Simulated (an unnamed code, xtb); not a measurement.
**Ranking isomers of C3HO−**

3 gas-phase structures of C3HO−, found in a search over its isomers (lower ones may exist). Each was relaxed with GFN2-xTB:

A. `[C-]#CC=O`, a singlet
B. a singlet given by its coordinates
C. `[CH-]=C=C=O`, a singlet

B (Å):

```yaml
atoms:
  - { symbol: C, position_ang: [-0.1294, -0.9571, -0.2200] }
  - { symbol: C, position_ang: [0.5198, 0.2241, 0.0693] }
  - { symbol: C, position_ang: [-0.8773, 0.2256, -0.3817] }
  - { symbol: O, position_ang: [1.5694, 0.7744, 0.4461] }
  - { symbol: H, position_ang: [-0.0724, -2.0346, -0.2747] }
```

Close contacts (Å): C1–C2 1.38, C1–C3 1.41, C2–C3 1.47, C2–O4 1.24, C1–H5 1.08.

**Question.** Estimate their order in r2SCAN-D4/def2-SVPD//GFN2-xTB energy at these geometries, lowest first.

**Answer.** Calculated order at r2SCAN-D4/def2-SVPD//GFN2-xTB: A (0.0), B (9.0), C (17.2) kcal/mol.

Energies above the lowest of each column, in kcal/mol; the last columns are at r2SCAN-D4/def2-SVPD geometries:

| structure | GFN2-xTB | HF/STO-3G | r2SCAN-D4/def2-SVPD//GFN2-xTB | r2SCAN-D4/def2-SVPD | CCSD(T)/def2-SVPD + ΔMP2/def2-TZVPPD |
| --- | --- | --- | --- | --- | --- |
| A | 0.0 | 0.0 | 0.0 | 0.0 | 0.0 |
| B | 3.3 | 11.5 | 9.0 | 7.9 | 13.0 |
| C | 5.4 | 26.0 | 17.2 | 15.9 | 20.8 |

Every level run on A puts it lowest or level with the lowest. Large T1 diagnostics make some coupled-cluster values less sure. ΔMP2 is the change of the MP2 energy from the smaller to the larger basis.

Programs: unnamed code, xtb 6.7.1.

Wall time of the runs with 5 atoms in the input: unnamed code (18 runs), 0.27 to 92 s each. They ran on one thread of Intel Xeon at 2.5 GHz (Skylake/Cascade Lake). The hosts were shared with other jobs. The unnamed code was a development build.
